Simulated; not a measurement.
# Nudged elastic band run: AlBFH3

input.yaml

```yaml
crystal:
  periodic: [false, false, false]
  atoms:
    - { symbol: B, position_ang: [-0.817016, 0.424385, -0.668269] }
    - { symbol: Al, position_ang: [0.714037, -0.31409, 0.607329] }
    - { symbol: F, position_ang: [1.180936, -1.928387, 0.435137] }
    - { symbol: H, position_ang: [-1.998982, 0.385927, -0.369] }
    - { symbol: H, position_ang: [-0.581766, 0.93867, -1.749213] }
    - { symbol: H, position_ang: [1.502791, 0.493495, 1.744006] }
basis:
  gaussian: { orbitals: def2-SVP }
hamiltonian:
  xc: pbe
  dispersion: d4
neb:
  order_check: false
  images: 7
  f_tol: 0.03
  max_iterations: 60
  initial_path: idpp
  final_atoms:
    - { symbol: B, position_ang: [-0.81596746, 0.42449624, -0.66866972] }
    - { symbol: Al, position_ang: [0.71398576, -0.31342032, 0.60708404] }
    - { symbol: F, position_ang: [1.18053548, -1.92787827, 0.43519817] }
    - { symbol: H, position_ang: [-0.58593942, 0.93819916, -1.75109367] }
    - { symbol: H, position_ang: [-1.99716512, 0.38520843, -0.36556331] }
    - { symbol: H, position_ang: [1.50455076, 0.49339476, 1.74303448] }
```

Command:

```bash
$ dft run input.yaml --threads 1 --pin off --max-ram 2048MiB --backend cpu --events-out ev --progress --plain --runs-dir out
```

Output, in part (warnings, iteration lines, the closing report on the highest movable image, with atoms numbered from 0):

```
NEB end point (image 0): max|allowed force component| = 1.954e-3 eV/Å (the criterion of neb.relax_end_points is 1.000e-2)
NEB end point (image 8): max|allowed force component| = 1.676e-2 eV/Å (the criterion of neb.relax_end_points is 1.000e-2)
NEB iter   1: max|band force component| = 6.496e-1 eV/Å  barrier→ = 0.1764 eV  barrier← = 0.1764 eV  Δτ_max = 0.1170 Å  (213 SCF iters)
NEB iter   2: max|band force component| = 2.469e-1 eV/Å  barrier→ = 0.1151 eV  barrier← = 0.1150 eV  CI = image 4  Δτ_max = 0.0405 Å  (179 SCF iters)
NEB iter   3: max|band force component| = 1.270e-1 eV/Å  barrier→ = 0.1052 eV  barrier← = 0.1052 eV  CI = image 4  Δτ_max = 0.0252 Å  (180 SCF iters)
NEB iter   4: max|band force component| = 9.891e-2 eV/Å  barrier→ = 0.1021 eV  barrier← = 0.1021 eV  CI = image 4  Δτ_max = 0.0478 Å  (184 SCF iters)
NEB iter   5: max|band force component| = 6.214e-2 eV/Å  barrier→ = 0.0984 eV  barrier← = 0.0983 eV  CI = image 4  Δτ_max = 0.0210 Å  (180 SCF iters)
NEB iter   6: max|band force component| = 5.179e-2 eV/Å  barrier→ = 0.0976 eV  barrier← = 0.0975 eV  CI = image 4  Δτ_max = 0.0155 Å  (189 SCF iters)
NEB iter   7: max|band force component| = 2.974e-2 eV/Å  barrier→ = 0.0973 eV  barrier← = 0.0973 eV  CI = image 4  Δτ_max = 0.0000 Å  (361 SCF iters)
Total energy: -10026.58562068 eV, -368.4702252961 hartree
Atom 0 at    -0.878633     0.432918    -0.621552 Å, force     0.016100    -0.009550     0.010424 eV/Å
Atom 1 at     0.780478    -0.310983     0.531723 Å, force    -0.010647     0.010258    -0.008548 eV/Å
Atom 2 at     0.778210    -1.936710     0.985608 Å, force     0.002492    -0.006304     0.003152 eV/Å
Atom 3 at    -1.810425    -0.276650    -0.953658 Å, force    -0.007795    -0.000757    -0.003670 eV/Å
Atom 4 at    -0.935582     1.596399    -0.980332 Å, force    -0.003387     0.007389    -0.003477 eV/Å
Atom 5 at     2.065951     0.495025     1.038201 Å, force     0.003236    -0.001036     0.002120 eV/Å
Dipole moment:    -0.124934     0.275622    -0.148287 e Å
```

It converged. A vibrational analysis at the climbing image gives one clearly imaginary mode, 166i cm⁻¹: a first-order saddle point.

Final band (atoms are numbered from 1 in the order of the input):

```csv
image,path coordinate (Å),energy (kJ/mol),dihedral H4–B1–Al2–F3 (°)
0,0.00,0.0,91
1,0.46,1.4,68
2,0.92,4.8,46
3,1.37,8.0,23
4,1.83,9.4,0
5,2.29,8.1,-23
6,2.75,4.8,-46
7,3.20,1.4,-68
8,3.66,0.0,-90
```

Run time: 62 s on 1 thread of Arm Neoverse V1 (shared host), peak memory 0.1 GiB.
